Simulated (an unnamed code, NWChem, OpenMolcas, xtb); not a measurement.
**Redistribution: CHCl2F + C3H7F → CHClF2 + C3H7Cl**

Gas-phase species: CHCl2F (dichlorofluoromethane) `FC(Cl)Cl`, singlet; C3H7F `CCCF`, singlet; CHClF2 (difluorochloromethane) `FC(F)Cl`, singlet; C3H7Cl (1-chloropropane) `CCCCl`, singlet. The partners trade Cl for F; both sit on C, so the bond types are kept.

Shapes, held fixed at every level: PBE0-D4/def2-TZVP. Flexible molecules stand in one conformer, not always the lowest. Programs: unnamed code, NWChem 7.3.0, OpenMolcas 26.06, xtb 6.7.1. A level may come from different programs for different species; with the same settings they agree closely. Electronic energies: no zero-point or thermal term.

```json
{"level": "GFN0-xTB", "kind": "semi-empirical", "ΔE (kJ/mol)": "-3.9"}
{"level": "HF/STO-3G", "kind": "Hartree–Fock", "ΔE (kJ/mol)": "-55.7"}
{"level": "HF/3-21G", "kind": "Hartree–Fock", "ΔE (kJ/mol)": "-67.3"}
{"level": "HF/def2-SVP", "kind": "Hartree–Fock", "ΔE (kJ/mol)": "-49.8"}
{"level": "B3LYP/6-31G* (spherical functions)", "kind": "global hybrid", "ΔE (kJ/mol)": "-48.1"}
{"level": "PBE0/def2-SVP", "kind": "global hybrid", "ΔE (kJ/mol)": "-46.9"}
```

PBE0/def2-SVP gives ΔE = -46.9 kJ/mol; the levels span -67.3 to -3.9. The median of the levels is -48.9. No measured value is set beside it here. Rows in sets without polarisation functions are far from converged.

The unnamed code was a development build.
